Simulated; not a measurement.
Molecule: pyridine, C₅H₅N, charge 0, multiplicity 1. SMILES: c1ccncc1
Geometry: optimised at B3LYP-D3(BJ)/def2-TZVP.
Unstable Hartree-Fock reference: c1ccncc1.

Wanted: enthalpy of formation at 298 K (from the atomisation energy, B3LYP-D3(BJ)/def2-TZVP harmonic zero-point and thermal terms from the program, and the atoms' enthalpies of formation in the G2/97 table; no spin-orbit terms, and no core term in the frozen-core levels), in eV. Correlated levels leave the core frozen unless marked. UHF or UKS for open shells. Spin-orbit coupling is left out. No relativistic terms. The coupled-cluster limit lacks core correlation, which all-electron functionals hold. Basis-set limits of correlation are two-point, X^-3; Hartree-Fock from the larger set. The bracket is a focal-point correction in the basis named.

| level | program | enthalpy of formation at 298 K (eV) |
|---|---|---|
| HF/6-31G* | unnamed code | 16.68 |
| HF/aug-cc-pVTZ | unnamed code | 16.52 |

Q: Estimate the value at RI-MP2/CBS(cc-pVTZ,cc-pVQZ)+[CCSD(T)-MP2]/cc-pVTZ as computed with an electronic-structure code.

A: 1.63 eV
